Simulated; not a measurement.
# Correcting a cheap level on N-containing molecules

The atomisation enthalpy at 298 K in kJ/mol of 8 N-containing molecules: x at r2SCAN-D4/def2-TZVPP, y from tabulated heats of molecules and atoms (CRC Handbook of Chemistry and Physics). Shapes, held fixed at every level: PBE0-D4/def2-TZVP. Flexible molecules stand in one conformer, not always the lowest. Computed values hold a harmonic thermal term (B3LYP/6-31G*, PBE0-D4/def2-TZVP) and the atoms' spin-orbit lowering. Programs: an electronic-structure code.

| molecule | x (kJ/mol) | y (kJ/mol) |
| --- | --- | --- |
| C2H5NS (thioacetamide) | 3273 | 3262 |
| C4H5N (cyclopropanecarbonitrile) | 4247 | 4247 |
| C3H7NO (dimethylformamide) | 4603 | 4591 |
| C3H9N (propylamine) | 4643 | ? |
| C4H7N (butyronitrile) | 4823 | 4832 |
| C4H9N (cyclobutylamine) | 5251 | 5261 |
| C4H11N (diethylamine) | 5800 | 5810 |
| C4H9NO (isobutyramide) | 5845 | 5834 |

**Question.** Fit y = c + s·x to the known rows and predict y for C3H9N.

**Answer.** 
1. Means of the 7 rows: x = 4834.57, y = 4833.9.
2. Σ(Δx)² = 4963936, Σ(Δx·Δy) = 4986492, so the slope is 4986492/4963936 = 1.0045.
3. Intercept: 4833.9 − (1.0045) × 4834.57 = -22.4. The largest residual of the fit is 15.
4. C3H9N: -22.4 + 1.0045 × 4643 = 4641 kJ/mol.

The tabulated heats give 4655 kJ/mol, so the prediction is off by -14 kJ/mol, within the largest residual. Uncorrected, r2SCAN-D4/def2-TZVPP misses C3H9N by -12 kJ/mol, and the other rows by 9 on average. The line makes this one worse. Left out in turn, the other rows are missed by 11 kJ/mol on average, worse than no correction.

Timing: 16 timed runs behind this (inputs of 9 to 16 atoms) took 2.5 s to 4 min of wall time each (median 41 s), on 1 to 4 threads of various AMD EPYC, Arm Neoverse and Intel Xeon processors, plus one NVIDIA H100 GPU for 2 of the runs. The hosts and some GPUs were shared, and the program was a development build.
